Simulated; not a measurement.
**quartet SiH2ClO: levels of theory compared**

We compute a comparison of 6 runs (UHF/STO-3G, U-r2SCAN0/STO-3G, U-wB97M-V/STO-3G, UBHLYP/STO-3G, UBLYP/STO-3G, UCAM-B3LYP/STO-3G) of quartet SiH2ClO. 

The results are computed with an electronic-structure code.

70 further runs of the same task are left out: 1 that didn't finish, 69 set aside as unsound or not needed.

### Step 1. Starting point

The species is SiH2ClO (5 atoms), meant as a quartet with charge 0. As SMILES of the parent species, `O[SiH]Cl`. Geometry: relaxed at PBE0-D4/def2-TZVP. This is one conformer, not always the lowest. That shape belongs to the parent species and isn't relaxed for this state.

Bond lengths: O1–Si2 1.639 Å, Si2–Cl3 2.065 Å, O1–H4 0.959 Å, Si2–H5 1.488 Å. Angles: O1–Si2–Cl3 111.1°, O1–Si2–H5 105.3°, Cl3–Si2–H5 108.3°, Si2–O1–H4 118.3°.

### Step 2. A single-point energy at UHF/STO-3G (run 1)

in.yaml

```yaml
crystal:
  periodic: [false, false, false]
  atoms:
    - symbol: O
      position_ang: [-0.806100, -0.432000, -0.746500]
    - symbol: Si
      position_ang: [-0.092300, 0.479800, 0.414000]
    - symbol: Cl
      position_ang: [1.606600, -0.440800, 1.143600]
    - symbol: H
      position_ang: [-1.024100, -1.343200, -0.540000]
    - symbol: H
      position_ang: [0.316000, 1.736300, -0.271100]
basis:
  gaussian:
    orbitals: STO-3G
accuracy: high
hamiltonian:
  xc: hf
magnetization:
  spin_polarized: true
  initial_magnetization: 3
```

Started as:

```
$ dft run in.yaml --threads 1 --pin off --max-ram 2610MiB --events-out events.jsonl --progress --plain --runs-dir runs
```

Output:

```text
Warning: RAYON_NUM_THREADS=1 ignored (pool sized by the plan → 1); use --threads N
Functional definition: HF
  name "HF"
  exchange = exact_x
  correlation = 0
460 factors; integrals over basis functions are off by at most 3.1e-8 eV
mean field evaluation 1: about -22171.5340 eV, gradient 1.2e1 eV
mean field evaluation 2: about -22171.6592 eV, gradient 1.2e1 eV
mean field evaluation 4: about -22173.4183 eV, gradient 1.8e0 eV
mean field evaluation 8: about -22173.7456 eV, gradient 4.5e-1 eV
mean field evaluation 16: about -22173.7971 eV, gradient 1.8e-8 eV
mean field evaluation 32: about -22173.0011 eV, gradient 1.2e0 eV
mean field evaluation 64: about -22172.3318 eV, gradient 1.0e0 eV
mean field evaluation 96: about -22172.2862 eV, gradient 4.9e0 eV
mean field evaluation 128: about -22173.6492 eV, gradient 1.2e-1 eV
mean field evaluation 160: about -22172.6930 eV, gradient 5.6e-2 eV
mean field -22173.79713657 eV, -814.8720148293 hartree, gradient 2.5e-8 eV, S^2 3.754920; 3 other end points of the search recorded, 0 dependent functions left out
reference -22173.79713657 eV, -814.8720148293 hartree; 22, 19 occupied and 3, 6 virtual orbitals, 460 factors
Total energy: -22173.79713657 eV, -814.8720148293 hartree
```

Run time: 0.54 s. Hardware: 1 thread of Arm Neoverse V2, shared host.

### Step 3. A single-point energy at U-r2SCAN0/STO-3G (run 2)

in.yaml, as its differences from that of step 2:

```diff
@@ -14,9 +14,5 @@
 basis:
-  gaussian:
-    orbitals: STO-3G
+  gaussian: {orbitals: STO-3G}
+magnetization: {spin_polarized: true, initial_magnetization: 3}
+hamiltonian: {xc: {name: r2SCAN0}}
 accuracy: high
-hamiltonian:
-  xc: hf
-magnetization:
-  spin_polarized: true
-  initial_magnetization: 3
```

Started as:

```
$ dft run in.yaml --threads 1 --pin off --max-ram 2610MiB --events-out events.jsonl --progress --plain --runs-dir runs
```

Output:

```text
Warning: RAYON_NUM_THREADS=1 ignored (pool sized by the plan → 1); use --threads N
Functional definition: r2SCAN0
  name "r2SCAN0"
  parameter a = 0.25
  parameter k0 = 0.174
  parameter k1 = 0.065
  parameter a1 = 4.9479
  exchange = (1 - a)*r2scan_x(k0 = k0, k1 = k1, a1 = a1) + a*exact_x
  correlation = r2scan_c
460 factors; integrals over basis functions are off by at most 3.1e-8 eV
mean field evaluation 1: about -22210.4956 eV, gradient 1.2e1 eV
mean field evaluation 2: about -22194.3805 eV, gradient 3.7e1 eV
mean field evaluation 4: about -22212.6382 eV, gradient 4.1e0 eV
mean field evaluation 8: about -22212.8263 eV, gradient 2.8e-1 eV
mean field evaluation 16: about -22212.8357 eV, gradient 3.3e-2 eV
mean field evaluation 32: about -22212.8358 eV, gradient 7.4e-6 eV
mean field evaluation 64: about -22212.2162 eV, gradient 6.7e0 eV
mean field -22212.84769480 eV, -816.3070963750 hartree, gradient 1.7e-8 eV, S^2 3.752422; 10 other end points of the search recorded, 0 dependent functions left out
reference -22212.84769540 eV, -816.3070963971 hartree; 22, 19 occupied and 3, 6 virtual orbitals, 460 factors
Total energy: -22212.84769540 eV, -816.3070963971 hartree
```

Wall time 23 s (1 thread of Arm Neoverse V2, shared host); peak memory 0.26 GiB.

Runs 3 to 5 aren't shown in full; the table further down has their settings and results.

### Step 4. The energy at UCAM-B3LYP/STO-3G (run 6)

input.yaml

```yaml
basis:
  gaussian:
    orbitals: STO-3G
crystal:
  periodic: [false, false, false]
  atoms:
    - {symbol: O, position_ang: [-0.806100, -0.432000, -0.746500]}
    - {symbol: Si, position_ang: [-0.092300, 0.479800, 0.414000]}
    - {symbol: Cl, position_ang: [1.606600, -0.440800, 1.143600]}
    - {symbol: H, position_ang: [-1.024100, -1.343200, -0.540000]}
    - {symbol: H, position_ang: [0.316000, 1.736300, -0.271100]}
magnetization:
  spin_polarized: true
  initial_magnetization: 3
hamiltonian:
  xc: {name: CAM-B3LYP}
accuracy: high
```

Started as:

```
$ dft run input.yaml --threads 1 --pin off --max-ram 2610MiB --events-out events.jsonl --progress --plain --runs-dir runs
```

Output, shortened:

```text
Warning: RAYON_NUM_THREADS=1 ignored (pool sized by the plan → 1); use --threads N
Functional definition: CAM-B3LYP
  name "CAM-B3LYP"
[...]
460 factors; integrals over basis functions are off by at most 3.1e-8 eV
180 factors; integrals over basis functions are off by at most 7.9e-10 eV
[...]
mean field -22211.96205139 eV, -816.2745495798 hartree, gradient 9.8e-8 eV, S^2 3.751171; 6 other end points of the search recorded, 0 dependent functions left out
reference -22211.96206498 eV, -816.2745500795 hartree; 22, 19 occupied and 3, 6 virtual orbitals, 460 factors
Total energy: -22211.96206498 eV, -816.2745500795 hartree
```

Run time: 5.4 s. Hardware: 1 thread of Arm Neoverse V2, shared host; peak memory 0.15 GiB.

### Step 5. The series

| run | level | energy (Eh) | ⟨S²⟩ | wall time |
| --- | --- | --- | --- | --- |
| 1 | UHF/STO-3G | -814.872015 | 3.755 | 0.54 s |
| 2 | U-r2SCAN0/STO-3G | -816.307096 | 3.752 | 23 s |
| 3 | U-wB97M-V/STO-3G | -816.401523 | 3.752 | 87 s |
| 4 | UBHLYP/STO-3G | -816.337345 | 3.753 | 3.6 s |
| 5 | UBLYP/STO-3G | -816.241969 | 3.751 | 3.9 s |
| 6 | UCAM-B3LYP/STO-3G | -816.274550 | 3.751 | 5.4 s |

### Step 6. Results

| quantity | value |
| --- | --- |
| run 6: total energy | -816.27455 Eh |
| run 6: ⟨S²⟩ | 3.751 |

Totals of different functionals can't be ranked against each other. In runs 1, 2, 3, 4, 5, 6 the basis is minimal, so the values are rough. All runs together took 2.1 min, the longest 87 s.
